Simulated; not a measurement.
Born–Oppenheimer molecular dynamics of BH$_{5}$OS (8 atoms, charge 0, multiplicity 1). It starts at the highest image of a converged band. Of that band: Neighbouring images differ by up to 1.2 eV, so the band resolves the path poorly. A vibrational analysis at the climbing image gives one clearly imaginary mode, 1768i cm⁻¹: a first-order saddle point.

These are results of an electronic-structure code, RHF/def2-SVP, not measurements.

| Item | Value |
| --- | --- |
| ensemble | NVE (velocity Verlet) |
| time step | 0.5 fs |
| steps asked | 200 |
| starting velocities drawn for | 100 K |
| seed | 5848 |

Frames 0.5 fs apart, positions in Å, forces in eV/Å.

Velocities at 35.0 fs (Å/ps):

```
B -1.94 -2.06 2.91
O 9.19 6.85 -12.38
H 1.49 1.69 18.06
H -5.01 2.73 11.58
H -30.69 4.94 -51.14
S -3.91 -3.18 6.21
H 26.89 10.86 -19.99
H 6.57 -5.63 9.18
```

```xyz
8
Properties=species:S:1:pos:R:3:forces:R:3 time_fs=35.0 energy_less_start_eV=-0.560 T=822
B -0.559 -0.314 -0.083 -0.46 -0.76 -1.91
O 0.833 0.742 -0.947 4.23 2.12 -0.36
H -0.308 -1.395 -0.546 -0.21 0.29 -0.42
H -1.464 0.381 -0.414 -0.15 0.09 -0.52
H 1.809 0.915 -0.627 -3.94 -0.92 -0.95
S -0.211 -0.164 1.605 0.56 0.20 3.20
H 0.681 1.438 -1.610 -0.12 -1.06 0.89
H 0.484 -1.286 1.798 0.09 0.03 0.07
8
Properties=species:S:1:pos:R:3:forces:R:3 time_fs=35.5 energy_less_start_eV=-0.665 T=954
B -0.560 -0.315 -0.082 -0.53 -0.66 -1.76
O 0.838 0.746 -0.954 3.36 2.10 -0.80
H -0.308 -1.394 -0.538 -0.19 0.21 -0.50
H -1.466 0.382 -0.409 -0.10 0.06 -0.53
H 1.789 0.917 -0.654 -2.95 -0.84 -0.51
S -0.212 -0.166 1.608 0.61 0.12 3.14
H 0.695 1.442 -1.619 -0.23 -1.12 0.91
H 0.488 -1.289 1.803 0.03 0.13 0.05
8
Properties=species:S:1:pos:R:3:forces:R:3 time_fs=36.0 energy_less_start_eV=-0.752 T=1061
B -0.561 -0.316 -0.081 -0.61 -0.54 -1.58
O 0.844 0.750 -0.960 1.91 1.84 -1.27
H -0.308 -1.392 -0.530 -0.16 0.12 -0.58
H -1.469 0.384 -0.405 -0.04 0.03 -0.53
H 1.762 0.916 -0.682 -1.36 -0.65 0.09
S -0.214 -0.167 1.611 0.66 0.05 3.06
H 0.708 1.444 -1.625 -0.37 -1.05 0.80
H 0.491 -1.292 1.808 -0.03 0.22 0.02
8
Properties=species:S:1:pos:R:3:forces:R:3 time_fs=36.5 energy_less_start_eV=-0.768 T=1078
B -0.562 -0.317 -0.080 -0.70 -0.42 -1.40
O 0.850 0.754 -0.966 -0.21 1.33 -1.80
H -0.308 -1.390 -0.524 -0.12 0.02 -0.65
H -1.472 0.386 -0.402 0.02 -0.01 -0.53
H 1.732 0.914 -0.710 0.92 -0.35 0.86
S -0.216 -0.169 1.615 0.70 -0.01 2.95
H 0.719 1.443 -1.630 -0.53 -0.86 0.56
H 0.494 -1.294 1.813 -0.08 0.29 0.00
8
Properties=species:S:1:pos:R:3:forces:R:3 time_fs=37.0 energy_less_start_eV=-0.683 T=971
B -0.564 -0.319 -0.080 -0.77 -0.28 -1.22
O 0.855 0.758 -0.973 -2.84 0.62 -2.32
H -0.309 -1.388 -0.520 -0.09 -0.07 -0.72
H -1.475 0.387 -0.401 0.09 -0.06 -0.52
H 1.704 0.911 -0.735 3.72 0.05 1.73
S -0.218 -0.170 1.619 0.71 -0.06 2.83
H 0.730 1.440 -1.634 -0.70 -0.55 0.23
H 0.498 -1.295 1.818 -0.12 0.35 -0.02
8
Properties=species:S:1:pos:R:3:forces:R:3 time_fs=37.5 energy_less_start_eV=-0.542 T=801
B -0.565 -0.320 -0.080 -0.84 -0.16 -1.04
O 0.860 0.763 -0.980 -5.26 -0.13 -2.63
H -0.309 -1.386 -0.517 -0.06 -0.16 -0.77
H -1.478 0.389 -0.401 0.15 -0.09 -0.50
H 1.684 0.908 -0.757 6.30 0.41 2.47
S -0.220 -0.172 1.623 0.72 -0.09 2.68
H 0.739 1.435 -1.637 -0.86 -0.16 -0.18
H 0.501 -1.295 1.823 -0.15 0.38 -0.03
8
Properties=species:S:1:pos:R:3:forces:R:3 time_fs=38.0 energy_less_start_eV=-0.469 T=713
B -0.567 -0.322 -0.081 -0.88 -0.05 -0.88
O 0.865 0.767 -0.988 -6.34 -0.70 -2.49
H -0.310 -1.385 -0.517 -0.03 -0.22 -0.81
H -1.480 0.390 -0.402 0.21 -0.13 -0.48
H 1.680 0.906 -0.772 7.49 0.55 2.77
S -0.222 -0.174 1.627 0.70 -0.09 2.52
H 0.746 1.430 -1.640 -0.98 0.26 -0.60
H 0.503 -1.295 1.827 -0.16 0.39 -0.04
8
Properties=species:S:1:pos:R:3:forces:R:3 time_fs=38.5 energy_less_start_eV=-0.545 T=806
B -0.569 -0.324 -0.081 -0.90 0.03 -0.73
O 0.868 0.771 -0.996 -5.40 -0.92 -1.79
H -0.312 -1.384 -0.518 -0.01 -0.27 -0.82
H -1.482 0.391 -0.404 0.25 -0.16 -0.46
H 1.694 0.905 -0.781 6.59 0.37 2.48
S -0.223 -0.175 1.632 0.67 -0.08 2.35
H 0.750 1.426 -1.645 -1.03 0.65 -0.98
H 0.505 -1.293 1.832 -0.16 0.37 -0.05
8
Properties=species:S:1:pos:R:3:forces:R:3 time_fs=39.0 energy_less_start_eV=-0.711 T=1009
B -0.571 -0.325 -0.082 -0.90 0.08 -0.60
O 0.871 0.776 -1.004 -2.98 -0.86 -0.80
H -0.313 -1.383 -0.521 0.00 -0.28 -0.81
H -1.483 0.392 -0.407 0.27 -0.18 -0.43
H 1.723 0.906 -0.784 4.13 0.02 1.75
S -0.225 -0.177 1.637 0.62 -0.04 2.16
H 0.753 1.424 -1.652 -1.01 0.93 -1.22
H 0.507 -1.291 1.836 -0.14 0.34 -0.05
8
Properties=species:S:1:pos:R:3:forces:R:3 time_fs=39.5 energy_less_start_eV=-0.843 T=1175
B -0.573 -0.327 -0.083 -0.86 0.09 -0.49
O 0.873 0.780 -1.012 -0.25 -0.64 0.12
H -0.314 -1.384 -0.526 0.01 -0.26 -0.78
H -1.484 0.392 -0.412 0.29 -0.19 -0.40
H 1.763 0.906 -0.783 1.28 -0.31 0.90
S -0.226 -0.178 1.641 0.55 0.01 1.97
H 0.752 1.423 -1.662 -0.91 1.02 -1.26
H 0.509 -1.288 1.841 -0.12 0.28 -0.05
8
Properties=species:S:1:pos:R:3:forces:R:3 time_fs=40.0 energy_less_start_eV=-0.881 T=1226
B -0.576 -0.328 -0.084 -0.80 0.07 -0.40
O 0.875 0.784 -1.021 1.98 -0.34 0.73
H -0.315 -1.385 -0.533 0.00 -0.21 -0.73
H -1.484 0.392 -0.417 0.28 -0.19 -0.37
H 1.805 0.905 -0.780 -1.12 -0.51 0.16
S -0.228 -0.180 1.647 0.48 0.07 1.76
H 0.750 1.425 -1.675 -0.74 0.91 -1.10
H 0.510 -1.284 1.845 -0.07 0.20 -0.05
8
Properties=species:S:1:pos:R:3:forces:R:3 time_fs=40.5 energy_less_start_eV=-0.840 T=1178
B -0.579 -0.330 -0.085 -0.72 0.01 -0.32
O 0.878 0.788 -1.029 3.47 0.01 0.98
H -0.316 -1.386 -0.541 -0.01 -0.14 -0.66
H -1.483 0.391 -0.423 0.27 -0.18 -0.35
H 1.845 0.904 -0.776 -2.84 -0.58 -0.41
S -0.229 -0.181 1.652 0.38 0.15 1.55
H 0.746 1.429 -1.691 -0.53 0.62 -0.75
H 0.511 -1.280 1.849 -0.03 0.11 -0.04
```

Of the whole run (100 fs, mean temperature of the second half 1050 K): The conserved energy stayed within 1.1 meV per atom of its start (net change 0.071 meV per atom), so the integration is sound. The system heated up, since it started high on the potential surface and ran downhill. A run of 0.1 ps of so small a system gives no equilibrium averages. The orbitals stay closed-shell, which can raise the energy where a bond breaks towards radicals; this wasn't checked here.

The run took 7.1 min on 1 CPU thread of a shared host.
